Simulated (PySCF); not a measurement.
# One shape, several levels: MgH (SMILES [MgH])

Wanted: a comparison of 6 runs (U-r2SCAN/ccECP-cc-pVTZ, U-wB97X-V/ccECP-cc-pVTZ, UB2PLYP/ccECP-cc-pVTZ, UB3LYP/ccECP-cc-pVTZ, UM06-2X/ccECP-cc-pVTZ, UPBE/ccECP-cc-pVTZ) of MgH. 

The calculation is run with PySCF 2.14.0.

2 further runs of the same task are left out: 2 set aside as unsound or not needed.

## Step 1: The molecule

The species is MgH (2 atoms), meant as a doublet with charge 0. As SMILES, `[MgH]`. The Mg1–H2 distance was set to 2.615 Å, away from the relaxed value.

## Step 2: A single-point energy at U-r2SCAN/ccECP-cc-pVTZ (core potential) (run 1)

File input.py:

```python
from pyscf import gto, dft

molecule = gto.M(
    atom=[
    ('Mg', (-1.485356, 0.487665, -0.771448)),
    ('H', (0.742670, -0.243830, 0.385720)),
],
    verbose=4,
    spin=1,
    ecp={'Mg': 'ccecp', 'H': 'ccecp'},
    basis='ccecp-cc-pvtz',
    max_memory=1860,
)

mf = dft.UKS(molecule)
mf.xc = 'r2scan'
mf.grids.level = 5
mf.conv_tol = 1e-10
mf.kernel()
if not mf.converged:
    mf = mf.newton().run(mf.mo_coeff, mf.mo_occ)

e_tot = mf.e_tot
print('E(%s) = %.9f' % ('R2SCAN', e_tot))
```

Launch:

```sh
OMP_NUM_THREADS=1 python input.py
```

Log:

```text
PySCF version 2.14.0

[INPUT] num. atoms = 2
[INPUT] num. electrons = 3
[INPUT] charge = 0
[INPUT] spin (= nelec alpha-beta = 2S) = 1
[INPUT] symmetry False subgroup None
[INPUT] Mole.unit = angstrom
[INPUT] Symbol           X                Y                Z      unit          X                Y                Z       unit  Magmom
[INPUT]  1 Mg    -1.485356000000   0.487665000000  -0.771448000000 AA   -2.806916037479   0.921553290536  -1.457825439343 Bohr   0.0
[INPUT]  2 H      0.742670000000  -0.243830000000   0.385720000000 AA    1.403442900931  -0.460771920953   0.728905160767 Bohr   0.0

nuclear repulsion = 0.404724516151835
number of shells = 15
number of NR pGTOs = 86
number of NR cGTOs = 43
basis = ccecp-cc-pvtz
ecp = {'Mg': 'ccecp', 'H': 'ccecp'}

[... 37 lines left out ...]
WARN: HOMO -0.153372635262023 >= LUMO -0.153372635262024
[... 46 lines left out ...]
converged SCF energy = -1.34405033926341  <S^2> = 0.81924991  2S+1 = 2.0680908
E(R2SCAN) = -1.344050339
```

Run time: 6.3 s. Hardware: 1 thread of Arm Neoverse V1, shared host; peak memory 0.26 GiB.

## Step 3: The energy at U-wB97X-V/ccECP-cc-pVTZ (core potential) (run 2)

File run.py:

```python
from pyscf import gto, dft

system = gto.Mole()
system.atom = '''
Mg      -1.485356       0.487665      -0.771448
H        0.742670      -0.243830       0.385720
'''
system.verbose = 3
system.max_memory = 1860
system.basis = 'ccecp-cc-pvtz'
system.charge = 0
system.ecp = {'Mg': 'ccecp', 'H': 'ccecp'}
system.spin = 1
system.build()

mf = dft.UKS(system)
mf.xc = 'wb97x-v'
mf.conv_tol = 1e-10
mf.nlcgrids.level = 1
mf.grids.level = 5
mf.kernel()
if not mf.converged:
    mf = mf.newton().run(mf.mo_coeff, mf.mo_occ)

e_final = mf.e_tot
print(f'total energy: {e_final:.8f} hartree')
```

Launch:

```sh
OMP_NUM_THREADS=1 python run.py
```

Log:

```text
converged SCF energy = -1.33615198975155  <S^2> = 0.80546359  2S+1 = 2.0547152
total energy: -1.33615199 hartree
```

It took 8.1 s on 1 thread of Arm Neoverse V1, shared host; peak memory 0.24 GiB.

Runs 3 to 5 aren't shown in full; the table further down has their settings and results.

## Step 4: The energy at UPBE/ccECP-cc-pVTZ (core potential) (run 6)

File run.py:

```python
from pyscf import gto, dft

mol = gto.M(
    atom=[
    ('Mg', (-1.485356, 0.487665, -0.771448)),
    ('H', (0.742670, -0.243830, 0.385720)),
],
    max_memory=1860,
    spin=1,
    ecp={'Mg': 'ccecp', 'H': 'ccecp'},
    basis='ccecp-cc-pvtz',
    verbose=4,
    charge=0,
)

myscf = dft.UKS(mol, xc='pbe')
myscf.grids.level = 5
myscf.conv_tol = 1e-10
myscf.kernel()
if not myscf.converged:
    myscf = myscf.newton().run(myscf.mo_coeff, myscf.mo_occ)

e_final = myscf.e_tot
print(f'total energy: {e_final:.8f} hartree')
```

Launch:

```sh
OMP_NUM_THREADS=1 python run.py
```

Log:

```text
PySCF version 2.14.0

[INPUT] num. atoms = 2
[INPUT] num. electrons = 3
[INPUT] charge = 0
[INPUT] spin (= nelec alpha-beta = 2S) = 1
[INPUT] symmetry False subgroup None
[INPUT] Mole.unit = angstrom
[INPUT] Symbol           X                Y                Z      unit          X                Y                Z       unit  Magmom
[INPUT]  1 Mg    -1.485356000000   0.487665000000  -0.771448000000 AA   -2.806916037479   0.921553290536  -1.457825439343 Bohr   0.0
[INPUT]  2 H      0.742670000000  -0.243830000000   0.385720000000 AA    1.403442900931  -0.460771920953   0.728905160767 Bohr   0.0

nuclear repulsion = 0.404724516151835
number of shells = 15
number of NR pGTOs = 86
number of NR cGTOs = 43
basis = ccecp-cc-pvtz
ecp = {'Mg': 'ccecp', 'H': 'ccecp'}

[... 37 lines left out ...]
WARN: HOMO -0.151169941204353 >= LUMO -0.151169941204352
[... 46 lines left out ...]
converged SCF energy = -1.34264563624972  <S^2> = 0.78059428  2S+1 = 2.0303638
total energy: -1.34264564 hartree
```

It took 2.9 s on 1 thread of Arm Neoverse V1, shared host; peak memory 0.24 GiB.

## Step 5: All runs side by side

| run | level | nlc grid | frozen core orbitals | energy (Eh) | dipole moment (D) | HOMO energy (eV) | LUMO energy (eV) | wall time |
| --- | --- | --- | --- | --- | --- | --- | --- | --- |
| 1 | U-r2SCAN/ccECP-cc-pVTZ (core potential) | – | – | -1.344050 | 2.29 | -5.10 | -3.04 | 6.3 s |
| 2 | U-wB97X-V/ccECP-cc-pVTZ (core potential) | 1 | – | -1.336152 | 2.47 | -7.52 | -1.18 | 8.1 s |
| 3 | UB2PLYP/ccECP-cc-pVTZ (core potential) | – | 0 | -1.331978 | 2.15 | -6.25 | -1.66 | 2.9 s |
| 4 | UB3LYP/ccECP-cc-pVTZ (core potential) | – | – | -1.350067 | 2.48 | -5.44 | -2.98 | 3 s |
| 5 | UM06-2X/ccECP-cc-pVTZ (core potential) | – | – | -1.332033 | 1.42 | -6.04 | -1.00 | 7.5 s |
| 6 | UPBE/ccECP-cc-pVTZ (core potential) | – | – | -1.342646 | 2.42 | -4.82 | -3.36 | 2.9 s |

## Step 6: Outcome

```
                                 quantity        value
                      run 6: total energy  -1.34265 Eh
                     run 6: dipole moment       2.42 D
run 6: HOMO energy (highest over α and β)     -4.82 eV
 run 6: LUMO energy (lowest over α and β)     -3.36 eV
                              run 6: ⟨S²⟩        0.781
```

The dipole moment (its size) runs from 1.42 D (UM06-2X/ccECP-cc-pVTZ) to 2.48 D (UB3LYP/ccECP-cc-pVTZ). Totals of different functionals can't be ranked against each other. All runs together took 31 s, the longest 8.1 s.
